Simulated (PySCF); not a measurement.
PBE against PBE0 for organic and small non-metal molecules: HOMO–LUMO gap of the Kohn–Sham levels.

Values in eV, from PySCF. Where two bases are given, the first is that of PBE. PBE0 is a level with its own limits.

| system | basis | PBE | PBE0 | PBE − PBE0 |
|---|---|---|---|---|
| MIBC singlet | def2-SVP | 6.49 | 9.11 | -2.62 |
| phenanthroline singlet | def2-SVP | 2.95 | 5.22 | -2.27 |
| methyl formate singlet | def2-TZVP | 5.54 | 8.41 | -2.86 |
| fluorenone singlet | def2-SVP | 2.48 | 4.34 | -1.86 |
| dibenzofuran singlet | def2-SVP | 3.79 | 5.45 | -1.66 |
| tetrafluoromethane singlet | def2-TZVP | 12.09 | 15.38 | -3.30 |
| anthraquinone singlet | def2-SVP | 2.16 | 4.61 | -2.44 |
| disulfane singlet | def2-TZVP | 4.22 | 6.48 | -2.26 |
| chlorobenzene singlet | def2-TZVP | 4.61 | 6.54 | -1.93 |
| PMDA singlet | def2-SVP | 2.68 | 5.14 | -2.46 |
| tolane singlet | def2-SVP | 3.18 | 4.82 | -1.63 |
| COc1ccsc1-c1ccccc1 singlet | def2-SVP | 3.08 | 4.75 | -1.68 |
| C#Cc1ccc(Cl)cc1 singlet | def2-TZVP | 3.81 | 5.59 | -1.78 |
| COc1ccsc1-c1ccco1 singlet | def2-SVP | 2.91 | 4.56 | -1.65 |
| C#C/C=C\C(C)C singlet | def2-SVP | 4.22 | 6.21 | -1.99 |
| N#C/C=C\C#N singlet | def2-TZVP | 3.75 | 5.70 | -1.95 |
| c1c[nH]c(-c2ccsc2)c1 singlet | def2-SVP | 3.35 | 5.05 | -1.71 |
| c1csc(-c2ccc(-c3cccs3)s2)c1 singlet | def2-SVP | 2.29 | 3.75 | -1.46 |
| C=Cc1ccccc1 singlet | def2-TZVP | 3.72 | 5.49 | -1.77 |
| C=C/C=C\N singlet | def2-TZVP | 3.42 | 5.30 | -1.88 |
| OCc1ccco1 singlet | def2-TZVP | 4.63 | 6.61 | -1.98 |

The mean difference from PBE0 is -2.06 eV (median -1.93) and the mean absolute one 2.06 eV (median 1.93); PBE lies above in 0 and below in 21 of 21 cases. It is closest for c1csc(-c2ccc(-c3cccs3)s2)c1 singlet (-1.46), tolane singlet (-1.63), COc1ccsc1-c1ccco1 singlet (-1.65) and furthest off for tetrafluoromethane singlet (-3.30), methyl formate singlet (-2.86), MIBC singlet (-2.62).
